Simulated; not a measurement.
acetone cation (C₃H₆O), SMILES CC(C)=O (connectivity only; charge and spin as stated), charge +1, multiplicity 2.

Coordinates come from a r2SCAN-D4/def2-SVP optimisation. The multiplicity is an assumed one; other spin states were not compared.

Two levels are set side by side: PBE/def2-SVPD and PBE0/def2-SVPD. Energy differences of separate SCF runs at the same geometry; the states with an electron removed or added have multiplicity 1 and 1. Differences are taken from unrounded values.

```json
[
 {"quantity": "vertical ionisation energy (eV)", "PBE0": "19.21", "PBE": "18.60", "PBE minus PBE0": "-0.60"},
 {"quantity": "vertical electron affinity (eV)", "PBE0": "9.46", "PBE": "9.37", "PBE minus PBE0": "-0.10"}
]
```
